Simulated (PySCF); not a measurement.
Spectrum to structure. Theory: TDDFT CAM-B3LYP/def2-SVPD, vertical, gas phase, core orbitals frozen in the response (PySCF). Geometries: PBE0-D3(BJ)/def2-SVP, one conformer each.

| state | E (eV) | f |
| --- | --- | --- |
| S1 | 4.10 | 0.0003 |
| S2 | 6.11 | 0.0000 |
| S3 | 6.87 | 0.076 |
| S4 | 7.58 | 0.0096 |
| S5 | 7.93 | 0.019 |
| S6 | 8.06 | 0.0000 |
| S7 | 8.24 | 0.018 |
| S8 | 8.55 | 0.0008 |
| S9 | 8.67 | 0.154 |
| S10 | 9.20 | 0.0029 |

Triplets computed (Tamm–Dancoff): 3.51, 4.93, 5.70, 6.15 eV.

Task: Which structure fits?
A. isoxazole (`c1cnoc1`)
B. oxazole (`c1cocn1`)
C. acetyl cyanide (`CC(=O)C#N`)

Result: C. Its S1, at 4.10 eV, is the lowest among the candidates; the nearest of the others has S1 at 6.50 eV. S1 is HOMO→LUMO (97%). Löwdin shares by element: HOMO oxygen 66%, carbon 28%; LUMO carbon 44% or more, oxygen 29%, nitrogen 17%. At the same level the other candidates give, for their lowest levels:
- `c1cnoc1`: 6.58 eV (f 0.005); 6.65 eV (f 0.119); 7.34 eV (f 0.029); 7.60 eV (f 0.022); 8.34 eV (f 0.003); T1 4.34 eV; HOMO -9.26, LUMO 0.54 eV
- `c1cocn1`: 6.50 eV (f 0.162); 6.57 eV (f 0.003); 7.12 eV (f 0.011); 7.53 eV (f 0.032); 7.98 eV (f 0.024); T1 4.27 eV; HOMO -8.74, LUMO 0.87 eV

Run times: 3 timed runs behind this (TDDFT CAM-B3LYP/def2-SVPD; inputs of 8 atoms) took 35 to 47 s of wall time each, on one thread of Arm Neoverse N1 (where recorded). Some hosts were shared with other jobs.
